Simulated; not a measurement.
Antiferromagnetic (type II) rock-salt NiO was calculated with PBE (plane waves, PAW).

Run with plane-wave cutoff 930 eV, 14×14×14 k mesh, spin-polarised with opposed moments, scalar-relativistic PAW data made under PBE.

Cell (measured lattice):

```cif
data_Ni2O2
_chemical_formula_sum 'Ni2 O2'
_space_group_name_H-M_alt 'P 1'
_space_group_IT_number 1
_cell_length_a 5.10719
_cell_length_b 5.10719
_cell_length_c 5.10719
_cell_angle_alpha 33.557
_cell_angle_beta 33.557
_cell_angle_gamma 33.557
loop_
_space_group_symop_operation_xyz
  'x, y, z'
loop_
_atom_site_label
_atom_site_type_symbol
_atom_site_fract_x
_atom_site_fract_y
_atom_site_fract_z
_atom_site_occupancy
Ni1 Ni 0.00000 0.00000 0.00000 1
Ni2 Ni 0.50000 0.50000 0.50000 1
O1 O 0.25000 0.25000 0.25000 1
O2 O 0.75000 0.75000 0.75000 1
```

Task: Predict the Voigt–Reuss–Hill bulk modulus, Voigt–Reuss–Hill shear modulus (Hill average), Young modulus and Poisson ratio.

Result: 
* **Voigt–Reuss–Hill bulk modulus**: 208 GPa
* **Voigt–Reuss–Hill shear modulus (Hill average)**: 76.9 GPa
* **Young modulus**: 205 GPa
* **Poisson ratio**: 0.335

Note: the cell isn't this level's own, so it is under some stress, which shifts stiffness and frequencies.

Elastic constants are with the ions relaxed.

The program is a quantum-chemistry and plane-wave code.
